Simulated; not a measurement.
The input, for the program:

```yaml
crystal:
  periodic: [false, false, false]
  atoms:
    - {symbol: B, position_ang: [0.000000, 0.000000, 0.000000]}
    - {symbol: O, position_ang: [0.000000, 0.000000, 1.200581]}
basis:
  gaussian: {orbitals: 6-31G}
magnetization: {spin_polarized: true, initial_magnetization: 3}
correlation: {method: ccsdt_q_b, electrons: outside_noble_gas}
```

```sh
$ dft run in.yaml --threads 1 --pin off --events-out ev --progress --plain --max-ram 2393MiB
```

Log:

```
343 factors; integrals over basis functions are off by at most 7.5e-8 eV
mean field evaluation 1: about -2699.6109 eV, gradient 1.0e1 eV
mean field evaluation 2: about -2699.6239 eV, gradient 1.0e1 eV
mean field evaluation 4: about -2701.0408 eV, gradient 1.8e0 eV
mean field evaluation 8: about -2701.0978 eV, gradient 1.7e-3 eV
mean field evaluation 16: about -2701.5745 eV, gradient 8.6e-1 eV
mean field evaluation 32: about -2701.1098 eV, gradient 2.7e-1 eV
mean field evaluation 64: about -2701.6840 eV, gradient 1.0e-5 eV
mean field evaluation 96: about -2701.6840 eV, gradient 1.3e-3 eV
mean field evaluation 128: about -2701.1896 eV, gradient 1.7e0 eV
mean field evaluation 160: about -2701.6903 eV, gradient 1.2e-1 eV
...
cycle  13  -3.47623961 eV  change    1.8e-2 eV  update   1.1e-3
cycle  14  -3.48234053 eV  change   -6.1e-3 eV  update   2.9e-4
cycle  15  -3.48036566 eV  change    2.0e-3 eV  update   2.1e-4
cycle  16  -3.47918355 eV  change    1.2e-3 eV  update   6.8e-5
cycle  17  -3.47980548 eV  change   -6.2e-4 eV  update   4.7e-5
cycle  18  -3.47978146 eV  change    2.4e-5 eV  update   1.1e-5
cycle  19  -3.47978418 eV  change   -2.7e-6 eV  update   5.4e-6
cycle  20  -3.47978531 eV  change   -1.1e-6 eV  update   2.2e-6
cycle  21  -3.47978305 eV  change    2.3e-6 eV  update   6.9e-7
cycle  22  -3.47978360 eV  change   -5.6e-7 eV  update   3.2e-7
perturbative correction -0.01374732 eV, -0.0005052048 hartree
WARN: these amplitudes may be one of several solutions (largest doubles amplitude 0.93, level shift 0.00 eV)
Total energy: -2705.17751408 eV, -99.4134400073 hartree
```

Ran on 1 thread of Arm Neoverse V2, shared host: 3.2 s wall, 0.11 GiB peak host memory.
